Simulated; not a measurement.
Born–Oppenheimer molecular dynamics of CH$_{6}$BF (9 atoms, charge 0, multiplicity 1). It starts at the highest image of a converged band, a first-order saddle point between two minima.

Level of theory: UKS PBE0-D4/def2-SVP.

```json
{"ensemble": "NVE (velocity Verlet)", "time step": "0.5 fs", "steps asked": "200", "starting velocities drawn for": "300 K", "seed": "11988"}
```

Frames 0.5 fs apart, positions in Å, forces in eV/Å.

Velocities at 20.0 fs (Å/ps):

```
B -4.83 15.36 -3.55
C 6.76 -5.51 6.14
H -14.02 12.13 -8.77
H 21.32 -18.42 9.95
H 19.38 -24.60 -1.29
F -4.45 -3.75 -0.41
H 20.96 -17.27 -6.81
H 8.81 9.01 -12.88
H -1.22 10.64 -7.52
```

```xyz
9
Properties=species:S:1:pos:R:3:forces:R:3 time_fs=20.0 energy_less_start_eV=-0.171 T=490
B -0.755 0.074 -0.465 -1.63 2.19 -0.87
C 0.716 -0.331 0.424 1.02 -2.26 2.34
H -1.769 -0.265 0.125 0.46 -0.01 0.21
H -0.589 -0.430 -1.558 0.23 0.27 0.12
H 0.334 0.652 0.190 -0.50 1.63 0.06
F -0.605 1.629 -0.412 -0.85 -1.42 -0.71
H 1.625 -0.289 -0.144 0.82 -0.58 -0.26
H 0.861 -0.134 1.513 0.21 -0.05 -0.46
H 0.195 -1.307 0.446 0.23 0.24 -0.41
9
Properties=species:S:1:pos:R:3:forces:R:3 time_fs=20.5 energy_less_start_eV=-0.210 T=533
B -0.758 0.082 -0.467 -1.62 2.13 -0.89
C 0.719 -0.334 0.428 1.44 -2.27 1.94
H -1.775 -0.259 0.121 0.51 0.00 0.19
H -0.578 -0.439 -1.553 0.19 0.33 0.14
H 0.343 0.641 0.189 -0.55 1.78 -0.01
F -0.607 1.627 -0.412 -0.86 -1.42 -0.75
H 1.637 -0.299 -0.148 0.49 -0.58 -0.06
H 0.866 -0.129 1.506 0.26 -0.06 -0.19
H 0.195 -1.301 0.441 0.14 0.08 -0.38
9
Properties=species:S:1:pos:R:3:forces:R:3 time_fs=21.0 energy_less_start_eV=-0.254 T=581
B -0.761 0.090 -0.469 -1.58 2.04 -0.89
C 0.723 -0.338 0.431 1.81 -2.11 1.45
H -1.780 -0.253 0.117 0.55 0.00 0.18
H -0.567 -0.447 -1.548 0.15 0.40 0.16
H 0.350 0.635 0.188 -0.54 1.78 -0.06
F -0.609 1.625 -0.413 -0.87 -1.38 -0.78
H 1.650 -0.309 -0.152 0.13 -0.57 0.16
H 0.871 -0.125 1.499 0.31 -0.06 0.12
H 0.195 -1.296 0.436 0.04 -0.10 -0.34
9
Properties=species:S:1:pos:R:3:forces:R:3 time_fs=21.5 energy_less_start_eV=-0.301 T=633
B -0.764 0.099 -0.471 -1.50 1.92 -0.89
C 0.727 -0.342 0.435 2.09 -1.80 0.92
H -1.784 -0.247 0.114 0.56 0.00 0.18
H -0.555 -0.454 -1.542 0.10 0.46 0.17
H 0.357 0.633 0.188 -0.46 1.61 -0.07
F -0.612 1.623 -0.413 -0.88 -1.30 -0.82
H 1.663 -0.321 -0.155 -0.20 -0.54 0.35
H 0.877 -0.120 1.492 0.36 -0.06 0.44
H 0.195 -1.290 0.430 -0.06 -0.28 -0.29
9
Properties=species:S:1:pos:R:3:forces:R:3 time_fs=22.0 energy_less_start_eV=-0.349 T=686
B -0.768 0.108 -0.473 -1.38 1.77 -0.87
C 0.732 -0.346 0.440 2.26 -1.38 0.40
H -1.787 -0.241 0.111 0.55 0.00 0.18
H -0.543 -0.460 -1.536 0.05 0.52 0.17
H 0.362 0.635 0.187 -0.33 1.31 -0.04
F -0.614 1.620 -0.414 -0.90 -1.19 -0.86
H 1.675 -0.335 -0.158 -0.48 -0.50 0.52
H 0.884 -0.117 1.485 0.40 -0.07 0.74
H 0.195 -1.285 0.424 -0.16 -0.45 -0.24
9
Properties=species:S:1:pos:R:3:forces:R:3 time_fs=22.5 energy_less_start_eV=-0.397 T=739
B -0.772 0.118 -0.476 -1.25 1.59 -0.85
C 0.737 -0.350 0.444 2.33 -0.89 -0.06
H -1.788 -0.235 0.109 0.52 -0.01 0.18
H -0.531 -0.465 -1.529 -0.01 0.58 0.16
H 0.367 0.640 0.186 -0.17 0.90 0.02
F -0.617 1.618 -0.414 -0.91 -1.05 -0.90
H 1.686 -0.349 -0.159 -0.70 -0.45 0.65
H 0.892 -0.113 1.481 0.43 -0.08 0.98
H 0.195 -1.281 0.416 -0.24 -0.58 -0.19
9
Properties=species:S:1:pos:R:3:forces:R:3 time_fs=23.0 energy_less_start_eV=-0.443 T=790
B -0.776 0.128 -0.479 -1.10 1.40 -0.82
C 0.742 -0.355 0.448 2.30 -0.40 -0.41
H -1.788 -0.229 0.107 0.47 -0.02 0.19
H -0.519 -0.468 -1.522 -0.07 0.62 0.14
H 0.371 0.648 0.185 0.02 0.44 0.10
F -0.620 1.615 -0.415 -0.93 -0.87 -0.93
H 1.696 -0.365 -0.159 -0.85 -0.40 0.73
H 0.901 -0.109 1.479 0.45 -0.12 1.13
H 0.194 -1.279 0.409 -0.29 -0.66 -0.13
9
Properties=species:S:1:pos:R:3:forces:R:3 time_fs=23.5 energy_less_start_eV=-0.488 T=840
B -0.781 0.138 -0.482 -0.94 1.20 -0.78
C 0.748 -0.360 0.452 2.18 0.04 -0.62
H -1.787 -0.223 0.105 0.41 -0.03 0.20
H -0.507 -0.470 -1.514 -0.12 0.66 0.11
H 0.375 0.656 0.184 0.20 -0.03 0.18
F -0.623 1.612 -0.416 -0.95 -0.67 -0.97
H 1.704 -0.382 -0.157 -0.92 -0.34 0.77
H 0.911 -0.106 1.480 0.44 -0.17 1.18
H 0.192 -1.278 0.401 -0.31 -0.66 -0.07
9
Properties=species:S:1:pos:R:3:forces:R:3 time_fs=24.0 energy_less_start_eV=-0.533 T=890
B -0.785 0.149 -0.485 -0.78 0.99 -0.74
C 0.754 -0.364 0.456 1.99 0.40 -0.68
H -1.785 -0.217 0.104 0.34 -0.05 0.22
H -0.495 -0.470 -1.507 -0.17 0.69 0.06
H 0.380 0.664 0.184 0.37 -0.46 0.27
F -0.626 1.609 -0.417 -0.97 -0.45 -1.00
H 1.709 -0.399 -0.153 -0.91 -0.29 0.76
H 0.922 -0.103 1.483 0.42 -0.25 1.12
H 0.189 -1.279 0.392 -0.29 -0.58 0.00
9
Properties=species:S:1:pos:R:3:forces:R:3 time_fs=24.5 energy_less_start_eV=-0.577 T=938
B -0.790 0.160 -0.489 -0.63 0.78 -0.70
C 0.761 -0.369 0.460 1.75 0.67 -0.58
H -1.782 -0.211 0.104 0.25 -0.07 0.24
H -0.484 -0.469 -1.499 -0.22 0.70 0.01
H 0.386 0.672 0.184 0.52 -0.84 0.34
F -0.629 1.606 -0.418 -0.99 -0.21 -1.03
H 1.712 -0.417 -0.148 -0.84 -0.23 0.70
H 0.934 -0.100 1.490 0.37 -0.35 0.96
H 0.186 -1.281 0.384 -0.23 -0.44 0.08
9
Properties=species:S:1:pos:R:3:forces:R:3 time_fs=25.0 energy_less_start_eV=-0.619 T=985
B -0.795 0.171 -0.492 -0.51 0.58 -0.66
C 0.768 -0.374 0.464 1.45 0.84 -0.35
H -1.779 -0.206 0.104 0.17 -0.09 0.26
H -0.473 -0.466 -1.491 -0.25 0.71 -0.06
H 0.392 0.677 0.185 0.65 -1.15 0.40
F -0.632 1.603 -0.420 -1.00 0.03 -1.06
H 1.714 -0.436 -0.141 -0.68 -0.19 0.59
H 0.947 -0.099 1.498 0.31 -0.47 0.72
H 0.182 -1.284 0.376 -0.14 -0.25 0.16
9
Properties=species:S:1:pos:R:3:forces:R:3 time_fs=25.5 energy_less_start_eV=-0.659 T=1029
B -0.800 0.182 -0.496 -0.41 0.39 -0.62
C 0.776 -0.378 0.468 1.12 0.93 -0.03
H -1.775 -0.200 0.104 0.08 -0.12 0.28
H -0.463 -0.461 -1.483 -0.29 0.70 -0.13
H 0.401 0.679 0.187 0.75 -1.39 0.44
F -0.636 1.600 -0.421 -1.01 0.26 -1.07
H 1.713 -0.455 -0.132 -0.47 -0.15 0.45
H 0.960 -0.098 1.508 0.24 -0.60 0.45
H 0.178 -1.288 0.369 -0.03 -0.03 0.24
```

Of the whole run (100 fs, mean temperature of the second half 2160 K): The conserved energy stayed within 0.17 meV per atom of its start (net change -0.036 meV per atom), so the integration is sound. The kinetic energy rose, since the run started high on the potential surface and went downhill. It ends in pieces (BFH2 + CH4), so much of that is their flight and rotation, not heat. A run of 0.1 ps of so small a system gives no equilibrium averages. The orbitals stay closed-shell, which can raise the energy where a bond breaks towards radicals; this wasn't checked here.

The run took 4.2 min on 2 threads of Arm Neoverse V2 (shared host), peak memory 0.16 GiB.
